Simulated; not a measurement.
**Nudged elastic band run: CH₅OPS**

The input (input.yaml):

```yaml
crystal:
  periodic: [false, false, false]
  atoms:
    - { symbol: O, position_ang: [-0.354424, 0.487461, -1.498174] }
    - { symbol: C, position_ang: [0.632174, 0.744821, -0.572855] }
    - { symbol: S, position_ang: [1.370009, -0.732868, 0.249033] }
    - { symbol: P, position_ang: [-0.233517, -1.518078, 1.380814] }
    - { symbol: H, position_ang: [-1.145346, 0.192781, -1.031893] }
    - { symbol: H, position_ang: [0.309385, 1.432996, 0.230849] }
    - { symbol: H, position_ang: [1.483858, 1.199287, -1.101489] }
    - { symbol: H, position_ang: [-1.247099, -1.55066, 0.366835] }
    - { symbol: H, position_ang: [-0.726541, -0.30204, 1.95968] }
basis:
  gaussian: { orbitals: def2-SVP }
hamiltonian:
  xc: pbe0
neb:
  order_check: false
  images: 9
  f_tol: 0.05
  max_iterations: 60
  initial_path: idpp
  optimiser: lbfgs
  climbing: immediate
  final_atoms:
    - { symbol: O, position_ang: [-0.67232458, 0.5860398, -1.1987235] }
    - { symbol: C, position_ang: [0.50374344, 0.76286124, -0.49596964] }
    - { symbol: S, position_ang: [1.25598293, -0.78309437, 0.15138887] }
    - { symbol: P, position_ang: [-0.2629399, -1.56751008, 1.41313709] }
    - { symbol: H, position_ang: [-0.49271035, -0.00411741, -1.94095563] }
    - { symbol: H, position_ang: [0.28834328, 1.43452988, 0.34839525] }
    - { symbol: H, position_ang: [1.31696428, 1.20991308, -1.09986712] }
    - { symbol: H, position_ang: [-1.37197806, -1.26674803, 0.56435023] }
    - { symbol: H, position_ang: [-0.47658203, -0.41817411, 2.24104446] }
```

Launched with:

```bash
$ dft run input.yaml --threads 1 --pin off --max-ram 2048MiB --backend cpu --events-out ev --progress --plain --runs-dir out
```

Output, in part (warnings, iteration lines, the closing report on the highest movable image, with atoms numbered from 0):

```
NEB end point (image 0): max|allowed force component| = 5.792e-3 eV/Å (the criterion of neb.relax_end_points is 1.000e-2)
NEB end point (image 10): max|allowed force component| = 7.745e-3 eV/Å (the criterion of neb.relax_end_points is 1.000e-2)
NEB iter   1: max|band force component| = 8.395e-1 eV/Å  barrier→ = 0.2203 eV  barrier← = 0.3063 eV  CI = image 5  Δτ_max = 0.0138 Å  (295 SCF iters)
NEB iter   2: max|band force component| = 6.863e-1 eV/Å  barrier→ = 0.1919 eV  barrier← = 0.2779 eV  CI = image 5  Δτ_max = 0.0243 Å  (245 SCF iters)
NEB iter   3: max|band force component| = 5.528e-1 eV/Å  barrier→ = 0.1596 eV  barrier← = 0.2456 eV  CI = image 5  Δτ_max = 0.0375 Å  (249 SCF iters)
NEB iter   4: max|band force component| = 1.424e0 eV/Å  barrier→ = 0.1367 eV  barrier← = 0.2227 eV  CI = image 5  Δτ_max = 0.0251 Å  (259 SCF iters)
NEB iter   5: max|band force component| = 9.372e-1 eV/Å  barrier→ = 0.1251 eV  barrier← = 0.2111 eV  CI = image 5  Δτ_max = 0.0061 Å  (232 SCF iters)
NEB iter   6: max|band force component| = 3.773e-1 eV/Å  barrier→ = 0.1190 eV  barrier← = 0.2050 eV  CI = image 5  Δτ_max = 0.0148 Å  (209 SCF iters)
NEB iter   7: max|band force component| = 4.806e-1 eV/Å  barrier→ = 0.1110 eV  barrier← = 0.1970 eV  CI = image 5  Δτ_max = 0.0075 Å  (228 SCF iters)
NEB iter   8: max|band force component| = 3.066e-1 eV/Å  barrier→ = 0.1084 eV  barrier← = 0.1944 eV  CI = image 5  Δτ_max = 0.0064 Å  (206 SCF iters)
NEB iter   9: max|band force component| = 4.810e-1 eV/Å  barrier→ = 0.1057 eV  barrier← = 0.1917 eV  CI = image 5  Δτ_max = 0.0076 Å  (199 SCF iters)
NEB iter  10: max|band force component| = 3.224e-1 eV/Å  barrier→ = 0.1034 eV  barrier← = 0.1895 eV  CI = image 5  Δτ_max = 0.0046 Å  (202 SCF iters)
NEB iter  11: max|band force component| = 4.238e-1 eV/Å  barrier→ = 0.1015 eV  barrier← = 0.1876 eV  CI = image 5  Δτ_max = 0.0065 Å  (190 SCF iters)
NEB iter  12: max|band force component| = 2.832e-1 eV/Å  barrier→ = 0.0998 eV  barrier← = 0.1858 eV  CI = image 5  Δτ_max = 0.0047 Å  (192 SCF iters)
NEB iter  13: max|band force component| = 3.974e-1 eV/Å  barrier→ = 0.0981 eV  barrier← = 0.1841 eV  CI = image 5  Δτ_max = 0.0063 Å  (193 SCF iters)
NEB iter  14: max|band force component| = 2.721e-1 eV/Å  barrier→ = 0.0966 eV  barrier← = 0.1826 eV  CI = image 5  Δτ_max = 0.0040 Å  (193 SCF iters)
NEB iter  15: max|band force component| = 3.741e-1 eV/Å  barrier→ = 0.0952 eV  barrier← = 0.1812 eV  CI = image 5  Δτ_max = 0.0057 Å  (192 SCF iters)
NEB iter  16: max|band force component| = 2.546e-1 eV/Å  barrier→ = 0.0939 eV  barrier← = 0.1799 eV  CI = image 5  Δτ_max = 0.0037 Å  (191 SCF iters)
NEB iter  17: max|band force component| = 3.332e-1 eV/Å  barrier→ = 0.0927 eV  barrier← = 0.1788 eV  CI = image 5  Δτ_max = 0.0052 Å  (184 SCF iters)
NEB iter  18: max|band force component| = 2.288e-1 eV/Å  barrier→ = 0.0916 eV  barrier← = 0.1777 eV  CI = image 5  Δτ_max = 0.0036 Å  (191 SCF iters)
NEB iter  19: max|band force component| = 3.314e-1 eV/Å  barrier→ = 0.0906 eV  barrier← = 0.1766 eV  CI = image 5  Δτ_max = 0.0050 Å  (186 SCF iters)
NEB iter  20: max|band force component| = 2.280e-1 eV/Å  barrier→ = 0.0897 eV  barrier← = 0.1757 eV  CI = image 5  Δτ_max = 0.0029 Å  (191 SCF iters)
NEB iter  21: max|band force component| = 2.812e-1 eV/Å  barrier→ = 0.0888 eV  barrier← = 0.1749 eV  CI = image 5  Δτ_max = 0.0044 Å  (174 SCF iters)
NEB iter  22: max|band force component| = 1.927e-1 eV/Å  barrier→ = 0.0880 eV  barrier← = 0.1741 eV  CI = image 5  Δτ_max = 0.0032 Å  (184 SCF iters)
NEB iter  23: max|band force component| = 2.945e-1 eV/Å  barrier→ = 0.0872 eV  barrier← = 0.1733 eV  CI = image 5  Δτ_max = 0.0045 Å  (184 SCF iters)
NEB iter  24: max|band force component| = 2.041e-1 eV/Å  barrier→ = 0.0865 eV  barrier← = 0.1726 eV  CI = image 5  Δτ_max = 0.0023 Å  (181 SCF iters)
NEB iter  25: max|band force component| = 2.382e-1 eV/Å  barrier→ = 0.0860 eV  barrier← = 0.1720 eV  CI = image 5  Δτ_max = 0.0037 Å  (171 SCF iters)
NEB iter  26: max|band force component| = 1.628e-1 eV/Å  barrier→ = 0.0854 eV  barrier← = 0.1714 eV  CI = image 5  Δτ_max = 0.0029 Å  (183 SCF iters)
NEB iter  27: max|band force component| = 2.623e-1 eV/Å  barrier→ = 0.0848 eV  barrier← = 0.1708 eV  CI = image 5  Δτ_max = 0.0040 Å  (182 SCF iters)
NEB iter  28: max|band force component| = 1.828e-1 eV/Å  barrier→ = 0.0842 eV  barrier← = 0.1703 eV  CI = image 5  Δτ_max = 0.0018 Å  (185 SCF iters)
NEB iter  29: max|band force component| = 2.024e-1 eV/Å  barrier→ = 0.0838 eV  barrier← = 0.1698 eV  CI = image 5  Δτ_max = 0.0031 Å  (172 SCF iters)
NEB iter  30: max|band force component| = 1.380e-1 eV/Å  barrier→ = 0.0834 eV  barrier← = 0.1694 eV  CI = image 5  Δτ_max = 0.0026 Å  (181 SCF iters)
NEB iter  31: max|band force component| = 2.341e-1 eV/Å  barrier→ = 0.0829 eV  barrier← = 0.1689 eV  CI = image 5  Δτ_max = 0.0035 Å  (181 SCF iters)
NEB iter  32: max|band force component| = 1.639e-1 eV/Å  barrier→ = 0.0825 eV  barrier← = 0.1685 eV  CI = image 5  Δτ_max = 0.0015 Å  (182 SCF iters)
NEB iter  33: max|band force component| = 1.726e-1 eV/Å  barrier→ = 0.0822 eV  barrier← = 0.1682 eV  CI = image 5  Δτ_max = 0.0026 Å  (173 SCF iters)
NEB iter  34: max|band force component| = 1.175e-1 eV/Å  barrier→ = 0.0819 eV  barrier← = 0.1679 eV  CI = image 5  Δτ_max = 0.0023 Å  (180 SCF iters)
NEB iter  35: max|band force component| = 2.096e-1 eV/Å  barrier→ = 0.0815 eV  barrier← = 0.1676 eV  CI = image 5  Δτ_max = 0.0031 Å  (175 SCF iters)
NEB iter  36: max|band force component| = 1.472e-1 eV/Å  barrier→ = 0.0812 eV  barrier← = 0.1673 eV  CI = image 5  Δτ_max = 0.0012 Å  (179 SCF iters)
NEB iter  37: max|band force component| = 1.477e-1 eV/Å  barrier→ = 0.0810 eV  barrier← = 0.1670 eV  CI = image 5  Δτ_max = 0.0023 Å  (169 SCF iters)
NEB iter  38: max|band force component| = 1.004e-1 eV/Å  barrier→ = 0.0808 eV  barrier← = 0.1668 eV  CI = image 5  Δτ_max = 0.0021 Å  (179 SCF iters)
NEB iter  39: max|band force component| = 1.882e-1 eV/Å  barrier→ = 0.0805 eV  barrier← = 0.1665 eV  CI = image 5  Δτ_max = 0.0028 Å  (177 SCF iters)
NEB iter  40: max|band force component| = 1.327e-1 eV/Å  barrier→ = 0.0803 eV  barrier← = 0.1663 eV  CI = image 5  Δτ_max = 0.0009 Å  (176 SCF iters)
NEB iter  41: max|band force component| = 1.269e-1 eV/Å  barrier→ = 0.0801 eV  barrier← = 0.1661 eV  CI = image 5  Δτ_max = 0.0459 Å  (171 SCF iters)
NEB iter  42: max|band force component| = 2.497e0 eV/Å  barrier→ = 0.0792 eV  barrier← = 0.1652 eV  CI = image 5  Δτ_max = 0.0388 Å  (253 SCF iters)
NEB iter  43: max|band force component| = 1.649e0 eV/Å  barrier→ = 0.0779 eV  barrier← = 0.1639 eV  CI = image 5  Δτ_max = 0.0149 Å  (219 SCF iters)
NEB iter  44: max|band force component| = 3.038e-1 eV/Å  barrier→ = 0.0772 eV  barrier← = 0.1633 eV  CI = image 5  Δτ_max = 0.0035 Å  (207 SCF iters)
NEB iter  45: max|band force component| = 6.256e-2 eV/Å  barrier→ = 0.0772 eV  barrier← = 0.1632 eV  CI = image 5  Δτ_max = 0.0006 Å  (171 SCF iters)
NEB iter  46: max|band force component| = 6.285e-2 eV/Å  barrier→ = 0.0771 eV  barrier← = 0.1632 eV  CI = image 5  Δτ_max = 0.0010 Å  (164 SCF iters)
NEB iter  47: max|band force component| = 3.871e-2 eV/Å  barrier→ = 0.0771 eV  barrier← = 0.1631 eV  CI = image 5  Δτ_max = 0.0000 Å  (411 SCF iters)
Total energy: -23269.83626353 eV, -855.1507098231 hartree
Atom 0 at    -0.431836     0.557651    -1.499323 Å, force    -0.002480     0.002967    -0.002572 eV/Å
Atom 1 at     0.609097     0.748216    -0.601975 Å, force    -0.007172    -0.013002     0.005911 eV/Å
Atom 2 at     1.237340    -0.775873     0.183410 Å, force     0.009050    -0.002011     0.013192 eV/Å
Atom 3 at    -0.312275    -1.387490     1.503885 Å, force     0.003648     0.002978     0.007010 eV/Å
Atom 4 at    -0.779377    -0.332114    -1.377520 Å, force    -0.016680     0.004807    -0.029604 eV/Å
Atom 5 at     0.333274     1.456163     0.201873 Å, force    -0.013601    -0.019420     0.007682 eV/Å
Atom 6 at     1.491902     1.157736    -1.125814 Å, force    -0.007711    -0.008495     0.011464 eV/Å
Atom 7 at    -1.435242    -1.353077     0.614081 Å, force     0.024057     0.024981    -0.014562 eV/Å
Atom 8 at    -0.624383    -0.117511     2.084183 Å, force     0.010887     0.007196     0.001477 eV/Å
Dipole moment:    -0.181416     0.081773     0.131812 e Å
```

It converged. The order of the stationary point at the top wasn't checked.

Final band (atoms are numbered from 1 in the order of the input):

```tsv
image	path coordinate (Å)	energy (eV)	dihedral H5–O1–C2–S3 (°)
0	0.00	0.000	71
1	0.19	0.002	68
2	0.37	0.010	60
3	0.55	0.030	47
4	0.73	0.060	31
5	0.91	0.077	14
6	1.11	0.053	-6
7	1.31	-0.008	-25
8	1.50	-0.059	-42
9	1.70	-0.081	-54
10	1.90	-0.086	-59
```

Time of the run: 8.9 min on 1 thread of AMD EPYC 9R45 96-Core Processor (Zen 5), on a shared host, peak memory 0.21 GiB.
